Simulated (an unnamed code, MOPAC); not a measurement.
System: BeH, net charge 1, singlet state. SMILES: [BeH+]
Geometry from a B3LYP-D3(BJ)/def2-TZVP (unnamed code) optimisation:
```
Be
H 1 1.3221
```
Charge +1, spin multiplicity 1.

Wanted: vertical electron affinity to the doublet, in eV. Terms: 6-311+G** with 5d; each state is the SCF solution reached for its charge and spin; UHF or UKS for open shells; no spin-orbit coupling; non-relativistic. Ab initio and DFT rows: single points at B3LYP-D3(BJ) geometries (unnamed code). Semi-empirical rows: differences of heats of formation at the shared geometry for vertical values. The spin state of an ion or metal species was assumed, not searched.

```json
[
 {"species": "charge 0, doublet", "coefficient": "-1", "E at B3LYP/6-311+G** (unnamed code), Eh": "-15.26519", "E at B3LYP/def2-TZVPD (unnamed code), Eh": "-15.26491", "heat of formation at AM1 (MOPAC), kcal/mol": "73.68"},
 {"species": "charge 1, singlet", "coefficient": "+1", "E at B3LYP/6-311+G** (unnamed code), Eh": "-14.95303", "E at B3LYP/def2-TZVPD (unnamed code), Eh": "-14.95331", "heat of formation at AM1 (MOPAC), kcal/mol": "278.07"}
]
```

 1 Eh = 27.2114 eV and 1 eV = 23.0605 kcal/mol.

Q: Compute it at each level from the table.

A: 
- B3LYP/6-311+G**: the sum of coefficient times E is 0.31216 Eh, or 8.494 eV. Result: 8.49 eV.
- B3LYP/def2-TZVPD: the sum of coefficient times E is 0.31160 Eh, or 8.479 eV. Result: 8.48 eV.
- AM1: the sum of coefficient times heat of formation is 204.39 kcal/mol, or 8.86 eV.
